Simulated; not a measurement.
CCSD(T) forces

C2H2FN (SMILES NC#CF), closed shell, displaced at random from a GFN2-xTB minimum.

N1  (-0.320, 1.119, -0.186)
C2  (-0.001, -0.223, -0.111)
C3  (0.306, -1.291, 0.266)
F4  (0.429, -2.653, 0.171)
H5  (0.445, 1.697, -0.429)
H6  (-0.886, 1.562, 0.636)
(Å)

Program: an electronic-structure code. Basis: def2-TZVPP. Cores are frozen in the correlated methods.

CCSD(T) forces from the calculation:
| atom | Fx | Fy | Fz (eV/Å) |
| --- | --- | --- | --- |
| N1 | -1.941 | 0.035 | 1.663 |
| C2 | -1.585 | 5.972 | -0.487 |
| C3 | 1.457 | -7.730 | 0.690 |
| F4 | -0.195 | 2.809 | 0.380 |
| H5 | 0.712 | 0.496 | -0.195 |
| H6 | 1.551 | -1.582 | -2.051 |

Task: Which atom feels the largest CCSD(T) force, and how large is it?

Result: C3, 7.90 eV/Å, along (0.18, -0.98, 0.09).

Root-mean-square difference of the force components from those of CCSD(T): PBE0-D4 0.298; wB97M-V 0.413; r2SCAN-D4 0.217; PBE-D4 0.297; CAM-B3LYP-D4 0.497; r2SCAN0-D4 0.400 eV/Å.

T1 diagnostic: at most 0.014. These are differences at one structure, and CCSD(T) in triple zeta is itself an approximation.

For scale, one of the runs: CCSD(T)/def2-TZVPP forces, 152 basis functions (an equivalent command: `dft run in.yaml --threads 4`). Time: 78 s of wall clock on 4 CPU threads; the host was shared. Peak host memory: 2 GiB.
